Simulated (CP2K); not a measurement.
# C4H2 (1,3-butadiyne) at Pade/SZV-MOLOPT-SR-GTH (core potential)

What is the energy change on altering one bond length of C4H2 (1,3-butadiyne) at Pade/SZV-MOLOPT-SR-GTH (core potential)? 

The results are computed with CP2K 2026.2.

1 further run of the same task is left out (set aside as unsound or not needed).

### Step 1. The molecule

C4H2: 6 atoms, total charge 0, spin state singlet. As SMILES, `C#CC#C`. Geometry: relaxed at PBE0-D4/def2-TZVP.

Bond lengths: C1–C2 1.205 Å, C2–C3 1.364 Å, C3–C4 1.205 Å, C1–H5 1.064 Å, C4–H6 1.064 Å. Angles: C1–C2–C3 180.0°, C2–C3–C4 180.0°, C2–C1–H5 180.0°, C3–C4–H6 180.0°.

### Step 2. The energy at Pade/SZV-MOLOPT-SR-GTH (core potential)

qs.inp reads:

```
&GLOBAL
    PROJECT qs
    RUN_TYPE ENERGY
    PRINT_LEVEL MEDIUM
&END

&FORCE_EVAL
    METHOD QUICKSTEP
    &DFT
        BASIS_SET_FILE_NAME BASIS_MOLOPT
        POTENTIAL_FILE_NAME GTH_POTENTIALS
        &QS
            METHOD GPW
            EPS_DEFAULT 1.0E-10
        &END
        &MGRID
            CUTOFF 400
            REL_CUTOFF 50
            NGRIDS 4
        &END
        &POISSON
            PERIODIC NONE
            POISSON_SOLVER MULTIPOLE
        &END
        &SCF
            SCF_GUESS ATOMIC
            EPS_SCF 1.0E-06
            MAX_SCF 30
            &OT
                MINIMIZER DIIS
                PRECONDITIONER FULL_ALL
            &END
            &OUTER_SCF
                EPS_SCF 1.0E-06
                MAX_SCF 10
            &END
        &END
        &XC
            &XC_FUNCTIONAL PADE
            &END
        &END
        &PRINT
            &MOMENTS
                PERIODIC F
                REFERENCE COM
                MAX_MOMENT 1
            &END
            &MO_CUBES
                NLUMO 3
                NHOMO -1
                WRITE_CUBE F
            &END
            &HIRSHFELD OFF
            &END
        &END
    &END
    &SUBSYS
        &CELL
            ABC 11.4 10.4 8.8
            PERIODIC NONE
        &END
        &COORD
            C      1.419140    -1.102190     0.574700
            C      0.512970    -0.398530     0.207720
            C     -0.513080     0.398350    -0.207780
            C     -1.419150     1.102170    -0.574710
            H      2.219890    -1.723930     0.898960
            H     -2.219770     1.724120    -0.898890
        &END
        &TOPOLOGY
            &CENTER_COORDINATES
            &END
        &END
        &KIND C
            BASIS_SET SZV-MOLOPT-SR-GTH-q4
            POTENTIAL GTH-PADE-q4
        &END
        &KIND H
            BASIS_SET SZV-MOLOPT-SR-GTH-q1
            POTENTIAL GTH-PADE-q1
        &END
    &END
&END
```

The run is started by

```console
$ OMP_NUM_THREADS=1 cp2k.psmp -i qs.inp > qs.out 2>&1
```

What it wrote, cut to the lines that bear on the results:

```text
CP2K| version string:                                       CP2K version 2026.2
[...]
 GLOBAL| Method name                                                        CP2K
[...]
 GLOBAL| Run type                                                         ENERGY
[...]
 DFT| Spin restricted Kohn-Sham (RKS) calculation                            RKS
 DFT| Multiplicity                                                             1
[...]
 DFT| Charge                                                                   0
[...]
 FUNCTIONAL| PADE:
 QS| Method:                                                                 GPW
[...]
 QS| Density cutoff [a.u.]:                                                200.0
[...]
 QS| Relative density cutoff [a.u.]:                                        25.0
[...]
                             - Atoms:                                          6
[...]
                             - Spherical basis functions:                     18
[...]
 Number of electrons:                                                         18
[...]
     1 OT DIIS     0.15E+00    0.3     0.28592778       -22.4027008898 -2.24E+01
[...]
    21 OT DIIS     0.15E+00    0.4     0.00000095       -23.6864410275 -8.06E-11
  *** SCF run converged in    21 steps ***
[...]
  Overlap energy of the core charge distribution:               0.00005880825875
  Self energy of the core charge distribution:                -54.57694190716316
  Core Hamiltonian energy:                                     17.35740476269559
  Hartree energy:                                              20.91355835455593
  Exchange-correlation energy:                                 -7.38052104582117
  Total energy:                                               -23.68644102747406
[...]
                     Mulliken Population Analysis
 #  Atom  Element  Kind  Atomic population                           Net charge
       1     C        1          4.104870                             -0.104870
       2     C        1          4.048361                             -0.048361
       3     C        1          4.048360                             -0.048360
       4     C        1          4.104870                             -0.104870
       5     H        2          0.846770                              0.153230
       6     H        2          0.846770                              0.153230
 # Total charge                             18.000000                  0.000000
[...]
  Dipole moment [Debye]
    X=  0.9739879E-04 Y=  0.1494819E-03 Z=  0.5719467E-04  Total=      0.0001874
[...]
 HOMO - LUMO gap [eV] :    5.921323
 ENERGY| Total FORCE_EVAL ( QS ) energy [hartree]            -23.686441027474061
[...]
```

Wall time 9.9 s (1 thread of Arm Neoverse V2, shared host); peak memory 0.74 GiB.

### Step 3. The distorted shape

mol.inp reads:

```
&FORCE_EVAL
    METHOD QUICKSTEP
    &DFT
        BASIS_SET_FILE_NAME BASIS_MOLOPT
        POTENTIAL_FILE_NAME GTH_POTENTIALS
        CHARGE 0
        MULTIPLICITY 1
        &QS
            METHOD GPW
            EPS_DEFAULT 1.0E-10
        &END QS
        &MGRID
            CUTOFF 400
            REL_CUTOFF 50
            NGRIDS 4
        &END MGRID
        &POISSON
            PERIODIC NONE
            POISSON_SOLVER MULTIPOLE
        &END POISSON
        &SCF
            SCF_GUESS ATOMIC
            EPS_SCF 1.0E-06
            MAX_SCF 40
            &OT ON
                MINIMIZER CG
                PRECONDITIONER FULL_SINGLE_INVERSE
            &END OT
            &OUTER_SCF
                EPS_SCF 1.0E-06
                MAX_SCF 10
            &END OUTER_SCF
        &END SCF
        &XC
            &XC_FUNCTIONAL PADE
            &END XC_FUNCTIONAL
        &END XC
        &PRINT
            &MOMENTS
                PERIODIC F
                REFERENCE COM
                MAX_MOMENT 1
            &END MOMENTS
            &MO_CUBES
                NLUMO 5
                NHOMO -1
                WRITE_CUBE F
            &END MO_CUBES
            &HIRSHFELD OFF
            &END HIRSHFELD
        &END PRINT
    &END DFT
    &SUBSYS
        &CELL
            ABC [angstrom] 11.7 10.7 8.9
            PERIODIC NONE
        &END CELL
        &COORD
            UNIT bohr
            C      3.2635117    -2.5346348     1.3215970
            C      1.5510985    -1.2049102     0.6281053
            C     -0.9695807     0.7527724    -0.3926473
            C     -2.6818048     2.0827994    -1.0860445
            H      4.7767099    -3.7095532     1.9343596
            H     -4.1947574     3.2581146    -1.6986559
        &END COORD
        &TOPOLOGY
            &CENTER_COORDINATES
            &END CENTER_COORDINATES
        &END TOPOLOGY
        &KIND C
            BASIS_SET SZV-MOLOPT-SR-GTH-q4
            POTENTIAL GTH-PADE-q4
        &END KIND
        &KIND H
            BASIS_SET SZV-MOLOPT-SR-GTH-q1
            POTENTIAL GTH-PADE-q1
        &END KIND
    &END SUBSYS
&END FORCE_EVAL

&GLOBAL
    PROJECT_NAME mol
    RUN_TYPE ENERGY
    PRINT_LEVEL MEDIUM
&END GLOBAL
```

The run is started by

```console
$ OMP_NUM_THREADS=1 cp2k.psmp -i mol.inp > mol.out 2>&1
```

What it wrote, cut to the lines that bear on the results:

```text
CP2K| version string:                                       CP2K version 2026.2
[...]
 GLOBAL| Method name                                                        CP2K
[...]
 GLOBAL| Run type                                                         ENERGY
[...]
 DFT| Spin restricted Kohn-Sham (RKS) calculation                            RKS
 DFT| Multiplicity                                                             1
[...]
 DFT| Charge                                                                   0
[...]
 FUNCTIONAL| PADE:
 QS| Method:                                                                 GPW
[...]
 QS| Density cutoff [a.u.]:                                                200.0
[...]
 QS| Relative density cutoff [a.u.]:                                        25.0
[...]
                             - Atoms:                                          6
[...]
                             - Spherical basis functions:                     18
[...]
 Number of electrons:                                                         18
[...]
     1 OT CG       0.80E-01    0.3     0.23317827       -22.2156483021 -2.22E+01
[...]
    32 OT CG       0.76E-01    0.5     0.00000070       -23.6052393643 -7.54E-12
  *** SCF run converged in    32 steps ***
[...]
  Overlap energy of the core charge distribution:               0.00005772661081
  Self energy of the core charge distribution:                -54.57694190716316
  Core Hamiltonian energy:                                     17.08672121465005
  Hartree energy:                                              21.14658776976624
  Exchange-correlation energy:                                 -7.26166416816590
  Total energy:                                               -23.60523936430196
[...]
  Dipole moment [Debye]
    X=  0.8119037E-04 Y=  0.1420153E-03 Z=  0.5161922E-04  Total=      0.0001715
[...]
 HOMO - LUMO gap [eV] :    7.216806
 ENERGY| Total FORCE_EVAL ( QS ) energy [hartree]            -23.605239364301958
[...]
```

Run time: 25 s. Hardware: 1 thread of Arm Neoverse V2, shared host; peak memory 0.77 GiB.

### Step 4. Outcome

Level: Pade/SZV-MOLOPT-SR-GTH (core potential).

```
                                                         quantity         value
                                        first shape: total energy  -23.68644 Eh
                                       first shape: dipole moment        0.00 D
                                         first shape: HOMO energy      -6.27 eV
                                         first shape: LUMO energy      -0.35 eV
                                       first shape: HOMO–LUMO gap       5.92 eV
                                    distorted shape: total energy  -23.60524 Eh
                                   distorted shape: dipole moment        0.00 D
                                     distorted shape: HOMO energy      -6.71 eV
                                     distorted shape: LUMO energy       0.50 eV
                                   distorted shape: HOMO–LUMO gap       7.22 eV
energy change with the C2–C3 bond stretched from 1.364 to 1.773 Å      2.210 eV
```

What this shows: With the C2–C3 bond stretched from 1.364 to 1.773 Å the energy rises by 2.21 eV (213 kJ/mol). The first shape isn't relaxed at this level, so the change isn't measured from a minimum. The minimal basis adds a large error of its own.
